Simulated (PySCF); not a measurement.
# NH3: NMR shifts at several levels of theory

Aim: compute the NMR shifts of NH3 (`N`) at several levels, and see how far they spread and what each costs.

The runs use PySCF 2.14.0, with density-fitted response routines of our own; the level of theory stands in each step. All values are computed, except where a source is named. Atoms count from 0, in the outputs and in this text.

## Step 1: The molecule as given

4 atoms, charge 0, multiplicity 1; geometry from: GFN2-xTB.

Bonds of the start (Å): N0–H1 1.01, N0–H2 1.01, N0–H3 1.01.

## Step 2: Nuclear shieldings: mPW1PW91/pcSseg-1

What the job is given:

```
{"job": {"kind": "nmr", "xc": "mPW1PW91", "basis": "pcSseg-1", "pop": false}, "charge": 0, "multiplicity": 1}
N      0.005567     0.002694     0.269341
H      0.924501    -0.196064    -0.106804
H     -0.630350    -0.700539    -0.086466
H     -0.289484     0.898682    -0.098925
```

Method: GIAO mPW1PW91/pcSseg-1 NMR shielding, non-relativistic, gas phase.

On the command line:

```sh
OMP_NUM_THREADS=1 python probes_run.py task.json out
```

One launch serves the whole session: the jobs run in the order shown.

What it wrote:

```text
coarse grid: 2928 points
cycle   1  E = -56.5002207294  dE = -8.164e-02  |g| = 3.770e-01  |ddm| = 1.420e+00
cycle   2  E = -56.4860481310  dE =  1.417e-02  |g| = 4.644e-01  |ddm| = 5.032e-01
cycle   3  E = -56.5308300550  dE = -4.478e-02  |g| = 1.792e-02  |ddm| = 2.770e-01
cycle   4  E = -56.5308881968  dE = -5.814e-05  |g| = 2.263e-03  |ddm| = 1.081e-02
cycle   5  E = -56.5308891195  dE = -9.226e-07  |g| = 1.477e-04  |ddm| = 1.440e-03
final grid: 27112 points
cycle   6  E = -56.5332772434  dE = -5.642e-06  |g| = 4.261e-03  |ddm| = 6.571e-03
cycle   7  E = -56.5332750476  dE =  2.196e-06  |g| = 5.458e-03  |ddm| = 5.429e-03
cycle   8  E = -56.5332809542  dE = -5.907e-06  |g| = 5.236e-05  |ddm| = 2.979e-03
cycle   9  E = -56.5332809551  dE = -8.908e-10  |g| = 1.271e-05  |ddm| = 6.211e-05
converged SCF energy = -56.5332809551

GIAO shielding tensors (ppm)
atom      isotropic    diamagn.    paramagn.     s11        s22        s33       span
  0 N      266.265     312.447     -46.182    226.406    286.185    286.204     59.798
  1 H       31.745      30.818       0.928     25.971     26.803     42.462     16.491
  2 H       31.742      30.818       0.924     25.970     26.800     42.457     16.488
  3 H       31.743      30.817       0.926     25.970     26.800     42.459     16.488
```

Wall time 0.3 s (1 thread, shared host).

The references, computed at this level on geometries of the same kind, shield at (ppm): ¹H TMS 31.77, ¹⁵N NH3 266.3. Their shielding less the atom's gives the shift. The references are single molecules in the gas phase, so shifts against H2O, NH3, PH3, H3PO4 or CFCl3 are not on the usual liquid scales and can be off by tens of ppm. Atoms listed in one row are averaged.

| atoms | environment | σ (ppm) | δ (ppm) |
| --- | --- | --- | --- |
| H1, H2, H3 | hydrogen on a nitrogen | 31.74 | 0.02 |
| N0 | nitrogen bonded to 3 H | 266.3 | 0.0 |

## Step 3: NMR shieldings: WP04/pcSseg-1

What the job is given:

```
{"job": {"kind": "nmr", "xc": "WP04", "basis": "pcSseg-1", "pop": false}, "charge": 0, "multiplicity": 1}
N      0.005567     0.002694     0.269341
H      0.924501    -0.196064    -0.106804
H     -0.630350    -0.700539    -0.086466
H     -0.289484     0.898682    -0.098925
```

Level: GIAO WP04/pcSseg-1 NMR shielding, non-relativistic, gas phase.

What it wrote:

```text
coarse grid: 2928 points
cycle   1  E = -57.8325074618  dE = -4.545e-02  |g| = 5.997e-01  |ddm| = 1.464e+00
cycle   2  E = -57.7578947202  dE =  7.461e-02  |g| = 8.271e-01  |ddm| = 8.428e-01
cycle   3  E = -57.9060138189  dE = -1.481e-01  |g| = 2.293e-02  |ddm| = 5.222e-01
cycle   4  E = -57.9061267728  dE = -1.130e-04  |g| = 3.259e-03  |ddm| = 1.600e-02
cycle   5  E = -57.9061286255  dE = -1.853e-06  |g| = 4.049e-04  |ddm| = 2.320e-03
final grid: 27112 points
cycle   6  E = -57.9096671978  dE = -7.481e-06  |g| = 6.040e-03  |ddm| = 8.499e-03
cycle   7  E = -57.9096593949  dE =  7.803e-06  |g| = 8.727e-03  |ddm| = 8.045e-03
cycle   8  E = -57.9096745073  dE = -1.511e-05  |g| = 5.280e-05  |ddm| = 4.749e-03
cycle   9  E = -57.9096745078  dE = -5.025e-10  |g| = 1.475e-05  |ddm| = 3.903e-05
converged SCF energy = -57.9096745078

GIAO shielding tensors (ppm)
atom      isotropic    diamagn.    paramagn.     s11        s22        s33       span
  0 N      249.212     313.255     -64.042    212.391    267.613    267.633     55.242
  1 H       31.742      31.021       0.721     26.208     27.450     41.570     15.362
  2 H       31.739      31.022       0.717     26.206     27.446     41.565     15.359
  3 H       31.740      31.021       0.719     26.207     27.447     41.567     15.360
```

It took 0.3 s on 1 thread, shared host.

This run: δ N0 0.0, H1 0.26 ppm (means over like atoms).

## Step 4: Shielding tensors: B97-2/pcSseg-1

What the job is given:

```
{"job": {"kind": "nmr", "xc": "B97-2", "basis": "pcSseg-1", "pop": false}, "charge": 0, "multiplicity": 1}
N      0.005567     0.002694     0.269341
H      0.924501    -0.196064    -0.106804
H     -0.630350    -0.700539    -0.086466
H     -0.289484     0.898682    -0.098925
```

Level: GIAO B97-2/pcSseg-1 NMR shielding, non-relativistic, gas phase.

What it wrote:

```text
coarse grid: 2928 points
cycle   1  E = -56.4958717364  dE = -7.923e-02  |g| = 3.815e-01  |ddm| = 1.424e+00
cycle   2  E = -56.4784876629  dE =  1.738e-02  |g| = 4.824e-01  |ddm| = 5.231e-01
cycle   3  E = -56.5274723746  dE = -4.898e-02  |g| = 1.768e-02  |ddm| = 2.924e-01
cycle   4  E = -56.5275299379  dE = -5.756e-05  |g| = 2.358e-03  |ddm| = 1.114e-02
cycle   5  E = -56.5275309185  dE = -9.806e-07  |g| = 1.873e-04  |ddm| = 1.438e-03
final grid: 27112 points
cycle   6  E = -56.5280372151  dE = -1.106e-05  |g| = 9.438e-04  |ddm| = 6.337e-03
cycle   7  E = -56.5280372181  dE = -3.011e-09  |g| = 1.020e-03  |ddm| = 1.162e-03
cycle   8  E = -56.5280374240  dE = -2.058e-07  |g| = 1.115e-04  |ddm| = 6.168e-04
cycle   9  E = -56.5280374267  dE = -2.771e-09  |g| = 1.847e-05  |ddm| = 8.780e-05
cycle  10  E = -56.5280374268  dE = -8.322e-11  |g| = 1.855e-06  |ddm| = 1.973e-05
converged SCF energy = -56.5280374268

GIAO shielding tensors (ppm)
atom      isotropic    diamagn.    paramagn.     s11        s22        s33       span
  0 N      265.027     312.283     -47.256    225.725    284.669    284.688     58.963
  1 H       31.799      30.883       0.916     26.061     26.938     42.396     16.335
  2 H       31.796      30.883       0.912     26.060     26.935     42.392     16.332
  3 H       31.796      30.882       0.914     26.060     26.936     42.393     16.333
```

Run time: 0.3 s. Hardware: 1 thread, shared host.

Key values: δ N0 0.0, H1 0.03 ppm (means over like atoms).

## Step 5: Shielding tensors: BHandHLYP/pcSseg-1

What the job is given:

```
{"job": {"kind": "nmr", "xc": "BHandHLYP", "basis": "pcSseg-1", "pop": false}, "charge": 0, "multiplicity": 1}
N      0.005567     0.002694     0.269341
H      0.924501    -0.196064    -0.106804
H     -0.630350    -0.700539    -0.086466
H     -0.289484     0.898682    -0.098925
```

With the program's defaults for keys left out, this is: GIAO BHandHLYP/pcSseg-1 NMR shielding, non-relativistic, gas phase.

What it wrote:

```text
coarse grid: 2928 points
cycle   1  E = -56.4868610653  dE = -1.058e-01  |g| = 3.100e-01  |ddm| = 1.409e+00
cycle   2  E = -56.4923931166  dE = -5.532e-03  |g| = 2.780e-01  |ddm| = 3.381e-01
cycle   3  E = -56.5077742508  dE = -1.538e-02  |g| = 1.867e-02  |ddm| = 1.596e-01
cycle   4  E = -56.5078430541  dE = -6.880e-05  |g| = 2.592e-03  |ddm| = 1.075e-02
cycle   5  E = -56.5078448556  dE = -1.802e-06  |g| = 2.242e-04  |ddm| = 2.404e-03
final grid: 27112 points
cycle   6  E = -56.5103543063  dE = -2.709e-06  |g| = 2.320e-03  |ddm| = 4.179e-03
cycle   7  E = -56.5103543953  dE = -8.900e-08  |g| = 2.261e-03  |ddm| = 2.462e-03
cycle   8  E = -56.5103553961  dE = -1.001e-06  |g| = 5.036e-05  |ddm| = 1.216e-03
cycle   9  E = -56.5103553976  dE = -1.480e-09  |g| = 6.758e-06  |ddm| = 8.259e-05
cycle  10  E = -56.5103553977  dE = -3.364e-11  |g| = 1.794e-06  |ddm| = 1.485e-05
converged SCF energy = -56.5103553977

GIAO shielding tensors (ppm)
atom      isotropic    diamagn.    paramagn.     s11        s22        s33       span
  0 N      267.094     312.259     -45.165    227.894    286.683    286.704     58.810
  1 H       31.663      30.792       0.870     25.802     26.625     42.562     16.760
  2 H       31.660      30.793       0.867     25.800     26.621     42.557     16.757
  3 H       31.660      30.792       0.869     25.801     26.622     42.558     16.758
```

It took 0.3 s on 1 thread, shared host.

This run: δ N0 0.0, H1 0.24 ppm (means over like atoms).

## Step 6: Nuclear shieldings: CAM-B3LYP/pcSseg-1

What the job is given:

```
{"job": {"kind": "nmr", "xc": "CAM-B3LYP", "basis": "pcSseg-1", "pop": false}, "charge": 0, "multiplicity": 1}
N      0.005567     0.002694     0.269341
H      0.924501    -0.196064    -0.106804
H     -0.630350    -0.700539    -0.086466
H     -0.289484     0.898682    -0.098925
```

Level: GIAO CAM-B3LYP/pcSseg-1 NMR shielding, non-relativistic, gas phase.

What it wrote:

```text
coarse grid: 2928 points
cycle   1  E = -56.4895932285  dE = -1.007e-01  |g| = 3.484e-01  |ddm| = 1.410e+00
cycle   2  E = -56.4916326565  dE = -2.039e-03  |g| = 3.509e-01  |ddm| = 3.925e-01
cycle   3  E = -56.5156898360  dE = -2.406e-02  |g| = 1.938e-02  |ddm| = 1.907e-01
cycle   4  E = -56.5157567507  dE = -6.691e-05  |g| = 2.904e-03  |ddm| = 1.084e-02
cycle   5  E = -56.5157587336  dE = -1.983e-06  |g| = 2.219e-04  |ddm| = 2.028e-03
final grid: 27112 points
cycle   6  E = -56.5201807143  dE = -4.375e-06  |g| = 3.112e-03  |ddm| = 4.897e-03
cycle   7  E = -56.5201804879  dE =  2.264e-07  |g| = 3.331e-03  |ddm| = 3.293e-03
cycle   8  E = -56.5201826048  dE = -2.117e-06  |g| = 4.271e-05  |ddm| = 1.720e-03
cycle   9  E = -56.5201826058  dE = -9.588e-10  |g| = 6.950e-06  |ddm| = 7.507e-05
converged SCF energy = -56.5201826058

GIAO shielding tensors (ppm)
atom      isotropic    diamagn.    paramagn.     s11        s22        s33       span
  0 N      269.407     311.520     -42.114    227.928    290.135    290.156     62.229
  1 H       31.700      30.735       0.965     25.882     26.683     42.536     16.654
  2 H       31.697      30.735       0.962     25.881     26.679     42.532     16.651
  3 H       31.698      30.734       0.964     25.882     26.680     42.533     16.652
```

It took 0.4 s on 1 thread, shared host.

In short: δ N0 0.0, H1 0.08 ppm (means over like atoms).

## Step 7: Nuclear shieldings: wB97X-D/pcSseg-1

What the job is given:

```
{"job": {"kind": "nmr", "xc": "wB97X-D", "basis": "pcSseg-1", "pop": false}, "charge": 0, "multiplicity": 1}
N      0.005567     0.002694     0.269341
H      0.924501    -0.196064    -0.106804
H     -0.630350    -0.700539    -0.086466
H     -0.289484     0.898682    -0.098925
```

Level: GIAO wB97X-D/pcSseg-1 NMR shielding, non-relativistic, gas phase.

What it wrote:

```text
coarse grid: 2928 points
cycle   1  E = -56.5018893378  dE = -1.141e-01  |g| = 3.335e-01  |ddm| = 1.410e+00
cycle   2  E = -56.5099120066  dE = -8.023e-03  |g| = 2.972e-01  |ddm| = 3.554e-01
cycle   3  E = -56.5269569996  dE = -1.704e-02  |g| = 1.885e-02  |ddm| = 1.573e-01
cycle   4  E = -56.5270270684  dE = -7.007e-05  |g| = 3.493e-03  |ddm| = 1.069e-02
cycle   5  E = -56.5270308767  dE = -3.808e-06  |g| = 2.659e-04  |ddm| = 3.338e-03
final grid: 27112 points
cycle   6  E = -56.5309160100  dE = -2.542e-05  |g| = 4.025e-03  |ddm| = 1.100e-02
cycle   7  E = -56.5309167429  dE = -7.329e-07  |g| = 3.995e-03  |ddm| = 4.505e-03
cycle   8  E = -56.5309197396  dE = -2.997e-06  |g| = 1.798e-04  |ddm| = 1.926e-03
cycle   9  E = -56.5309197690  dE = -2.938e-08  |g| = 4.364e-05  |ddm| = 4.915e-04
cycle  10  E = -56.5309197719  dE = -2.896e-09  |g| = 1.257e-05  |ddm| = 2.010e-04
cycle  11  E = -56.5309197720  dE = -1.686e-10  |g| = 1.128e-06  |ddm| = 5.743e-05
converged SCF energy = -56.5309197720

GIAO shielding tensors (ppm)
atom      isotropic    diamagn.    paramagn.     s11        s22        s33       span
  0 N      266.026     312.827     -46.801    226.637    285.713    285.727     59.089
  1 H       31.746      30.867       0.880     25.964     26.835     42.440     16.476
  2 H       31.744      30.868       0.876     25.963     26.833     42.437     16.473
  3 H       31.745      30.866       0.878     25.964     26.833     42.437     16.474
```

Wall time 0.4 s (1 thread, shared host).

In short: δ N0 0.0, H1 0.09 ppm (means over like atoms).

(Continued in part 2 of 2.)
